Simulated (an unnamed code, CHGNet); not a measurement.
C axis length of chalcopyrite AgGaS2 at several levels of theory

No measured value is used here.

```tsv
level (code)	value (Å)
CHGNet 0.3.0 (CHGNet)	10.543
LDA (unnamed code)	10.432
PBE (unnamed code)	[?]
r²SCAN (unnamed code)	10.389
```

Question: Fill in the missing entries.

Answer: 
- PBE (unnamed code), value (Å): 10.622

Cutoffs differ between the levels. The unnamed code's density-functional and Hartree–Fock values are scalar-relativistic unless marked +SOC, with PAW data made under PBE.

Machine-learned potentials (CHGNet 0.3.0) are trained on DFT data, which may include these solids.
